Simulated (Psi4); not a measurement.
CHF3, triplet, at the geometry of the source list (a higher spin typed on purpose: for a closed-shell molecule this is an excited state); HF/def2-SV(P) in Psi4.

Input for Psi4:
```
memory 2 GB

molecule mol {
0 3
F     1.091700   -0.611800   -0.382800
C     0.001200    0.004600    0.058400
F    -1.060500   -0.691700   -0.331000
F    -0.056900    1.206900   -0.502900
H     0.024500    0.092000    1.158400
}

set {
  basis def2-sv(p)
  reference uhf
  scf_type mem_df
}

energy('scf')
print_variables()
```

Task: What does Psi4 print? Leave out banner, timings and long lists.

Result: 
```
   => Loading Basis Set <=

    Name: DEF2-SV(P)
    Role: ORBITAL
    Keyword: BASIS

         ---------------------------------------------------------
                                   SCF
               by Justin Turney, Rob Parrish, Andy Simmonett
                          and Daniel G. A. Smith
                              UHF Reference
         ---------------------------------------------------------

  ==> Geometry <==

    Molecular point group: c1
    Full point group: C1

    Geometry (in Angstrom), charge = 0, multiplicity = 3:

       Center              X                  Y                   Z               Mass
    ------------   -----------------  -----------------  -----------------  -----------------
         F            1.098116396819    -0.587696390005    -0.079283263100    18.998403162730
         C            0.007616396819     0.028703609995     0.361916736900    12.000000000000
         F           -1.054083603181    -0.667596390005    -0.027483263100    18.998403162730
         F           -0.050483603181     1.231003609995    -0.199383263100    18.998403162730
         H            0.030916396819     0.116103609995     1.461916736900     1.007825032230

  Running in c1 symmetry.

  Rotational constants: A =      0.34805  B =      0.34802  C =      0.19118 [cm^-1]
  Rotational constants: A =  10434.27981  B =  10433.23574  C =   5731.41620 [MHz]
  Nuclear repulsion =  134.249340639185618

  Charge       = 0
  Multiplicity = 3
  Electrons    = 34
  Nalpha       = 18
  Nbeta        = 16

  ==> Algorithm <==

  SCF Algorithm Type is MEM_DF.
  DIIS enabled.
  MOM disabled.
  Fractional occupation disabled.
  Guess Type is SAD.
  Energy threshold   = 1.00e-06
  Density threshold  = 1.00e-06
  Integral threshold = 1.00e-12

  ==> Primary Basis <==

  Basis Set: DEF2-SV(P)
    Blend: DEF2-SV(P)
    Number of shells: 26
    Number of basis functions: 58
    Number of Cartesian functions: 62
    Spherical Harmonics?: true
    Max angular momentum: 2

   => Loading Basis Set <=

    Name: (DEF2-SV(P) AUX)
    Role: JKFIT
    Keyword: DF_BASIS_SCF

  ==> Integral Setup <==

  SCF_SUBTYPE=INCORE selected. In-core MEM_DF algorithm will be used.
  Using in-core AOs.

  ==> MemDFJK: Density-Fitted J/K Matrices <==

    J tasked:                   Yes
    K tasked:                   Yes
    wK tasked:                   No
    Algorithm:                 Core
    Schwarz Cutoff:           1E-12
    Mask sparsity (%):       0.1784
    Fitting Condition:        1E-10

   => Auxiliary Basis Set <=

  Basis Set: (DEF2-SV(P) AUX)
    Blend: DEF2-UNIVERSAL-JKFIT
    Number of shells: 106
    Number of basis functions: 324
    Number of Cartesian functions: 388
    Spherical Harmonics?: true
    Max angular momentum: 4

  Minimum eigenvalue in the overlap matrix is 1.7115844296E-02.
  Reciprocal condition number of the overlap matrix is 4.2205096823E-03.
    Using symmetric orthogonalization.

  ==> Pre-Iterations <==

  SCF Guess: Superposition of Atomic Densities via on-the-fly atomic UHF (no occupation information).

   -------------------------
    Irrep   Nso     Nmo
   -------------------------
     A         58      58
   -------------------------
    Total      58      58
   -------------------------

  ==> Iterations <==

                           Total Energy        Delta E     RMS |[F,P]|

   @DF-UHF iter SAD:  -335.98504388049878   -3.35985e+02   0.00000e+00
   @DF-UHF iter   1:  -335.96828327638389    1.67606e-02   7.88750e-03 DIIS/ADIIS
   @DF-UHF iter   2:  -336.04651811983848   -7.82348e-02   4.03334e-03 DIIS/ADIIS
   @DF-UHF iter   3:  -336.06837957079927   -2.18615e-02   1.13832e-03 DIIS/ADIIS
   @DF-UHF iter   4:  -336.07180505181083   -3.42548e-03   4.23665e-04 DIIS/ADIIS
   @DF-UHF iter   5:  -336.07310680274850   -1.30175e-03   2.28584e-04 DIIS/ADIIS
   @DF-UHF iter   6:  -336.07359721306398   -4.90410e-04   9.88060e-05 DIIS
   @DF-UHF iter   7:  -336.07368262520009   -8.54121e-05   3.24153e-05 DIIS
   @DF-UHF iter   8:  -336.07368935875814   -6.73356e-06   1.14341e-05 DIIS
   @DF-UHF iter   9:  -336.07369009060744   -7.31849e-07   3.85654e-06 DIIS
   @DF-UHF iter  10:  -336.07369017444194   -8.38345e-08   1.28382e-06 DIIS
   @DF-UHF iter  11:  -336.07369018298738   -8.54544e-09   5.13633e-07 DIIS
  Energy and wave function converged.

  ==> Post-Iterations <==

   @Spin Contamination Metric:   8.550375193E-03
   @S^2 Expected:                2.000000000E+00
   @S^2 Observed:                2.008550375E+00
   @S   Expected:                1.000000000E+00
   @S   Observed:                1.000000000E+00

    Orbital Energies [Eh]
    ---------------------

    Alpha Occupied:

       1A    -26.431912     2A    -26.431878     3A    -26.431860
       4A    -11.588955     5A     -1.809016     6A     -1.706329
       7A     -1.706299     8A     -1.125942     9A     -0.970482
      10A     -0.917436    11A     -0.917430    12A     -0.806272
      13A     -0.806265    14A     -0.752666    15A     -0.752653
      16A     -0.745125    17A     -0.736215    18A     -0.173244

    Alpha Virtual:

      19A      0.259079    20A      0.259103    21A      0.348793
      22A      0.507013    23A      0.587909    24A      0.587945
      25A      0.624619    26A      0.698238    27A      1.272773
      28A      1.272781    29A      1.319310    30A      1.319327
      31A      1.349633    32A      1.562655    33A      1.591121
      34A      1.591131    35A      1.663336    36A      1.750940
      37A      1.750946    38A      1.892665    39A      1.892693
      40A      2.090769    41A      2.112951    42A      2.248149
      43A      2.248282    44A      3.293840    45A      3.321660
      46A      3.321676    47A      3.327332    48A      3.338918
      49A      3.339862    50A      3.339881    51A      3.435842
      52A      3.435857    53A      3.702056    54A      3.837980
      55A      3.838013    56A      4.011249    57A      4.180195
      58A      4.180239

    Beta Occupied:

       1A    -26.424079     2A    -26.424056     3A    -26.424037
       4A    -11.557442     5A     -1.783808     6A     -1.683623
       7A     -1.683586     8A     -1.013493     9A     -0.897213
      10A     -0.897206    11A     -0.847250    12A     -0.764299
      13A     -0.764285    14A     -0.729587    15A     -0.726816
      16A     -0.726797

    Beta Virtual:

      17A     -0.187423    18A      0.271938    19A      0.303691
      20A      0.303709    21A      0.366359    22A      0.529513
      23A      0.617769    24A      0.617810    25A      0.761248
      26A      0.832326    27A      1.284270    28A      1.284279
      29A      1.338214    30A      1.338232    31A      1.357844
      32A      1.565416    33A      1.605545    34A      1.605557
      35A      1.693206    36A      1.776878    37A      1.776882
      38A      1.908938    39A      1.908964    40A      2.098026
      41A      2.204129    42A      2.273874    43A      2.274002
      44A      3.305722    45A      3.330547    46A      3.330561
      47A      3.343528    48A      3.344348    49A      3.351034
      50A      3.351050    51A      3.457530    52A      3.457544
      53A      3.716022    54A      3.851695    55A      3.851725
      56A      4.026686    57A      4.192200    58A      4.192242

    Final Occupation by Irrep:
              A
    DOCC [    16 ]
    SOCC [     2 ]
    NA   [    18 ]
    NB   [    16 ]

  @DF-UHF Final Energy:  -336.07369018298738

   => Energetics <=

    Nuclear Repulsion Energy =            134.2493406391856183
    One-Electron Energy =                -732.4884827307021169
    Two-Electron Energy =                 262.1654519085290644
    Total Energy =                       -336.0736901829873773

  UHF NO Occupations:
  HONO-2 :   16  A 1.9980664
  HONO-1 :   17  A 1.0000000
  HONO-0 :   18  A 1.0000000
  LUNO+0 :   19  A 0.0019336
  LUNO+1 :   20  A 0.0010489
  LUNO+2 :   21  A 0.0010482
  LUNO+3 :   22  A 0.0001186

Computation Completed

Properties will be evaluated at   0.000000,   0.000000,   0.000000 [a0]

Properties computed using the SCF density matrix

 Multipole Moments:

 ------------------------------------------------------------------------------------
     Multipole            Electronic (a.u.)      Nuclear  (a.u.)        Total (a.u.)
 ------------------------------------------------------------------------------------

 L = 1.  Multiply by 2.5417464519 to convert [e a0] to [Debye]
 Dipole X            :         -0.0581191            0.0350686           -0.0230505
 Dipole Y            :         -0.2179536            0.1317569           -0.0861967
 Dipole Z            :         -2.7424197            1.6593100           -1.0831097
 Magnitude           :                                                    1.0867786

 ------------------------------------------------------------------------------------

  Variable Map:
  ----------------------------------------------------------------------------
  "CURRENT ENERGY"           =>    -336.073690182987
  "CURRENT REFERENCE ENERGY" =>    -336.073690182987
  "DD SOLVATION ENERGY"      =>       0.000000000000
  "HF KINETIC ENERGY"        =>     336.107956396484
  "HF POTENTIAL ENERGY"      =>    -672.181646579472
  "HF TOTAL ENERGY"          =>    -336.073690182987
  "HF VIRIAL RATIO"          =>       1.999898049978
  "NUCLEAR REPULSION ENERGY" =>     134.249340639186
  "ONE-ELECTRON ENERGY"      =>    -732.488482730702
  "PCM POLARIZATION ENERGY"  =>       0.000000000000
  "PE ENERGY"                =>       0.000000000000
  "SCF ITERATION ENERGY"     =>    -336.073690182987
  "SCF ITERATIONS"           =>      11.000000000000
  "SCF TOTAL ENERGY"         =>    -336.073690182987
  "TWO-ELECTRON ENERGY"      =>     262.165451908529

  Array Variable Map:
  ----------------------------------------------------------------------------
  "CURRENT DIPOLE"           =>      -0.023050540477 ... -1.083109667937 1 by 3
  "SCF DIPOLE"               =>      -0.023050540477 ... -1.083109667937 1 by 3
  "SCF TOTAL ENERGIES"       =>    -335.985043880499 ... -336.073690182987 1 by 12
```
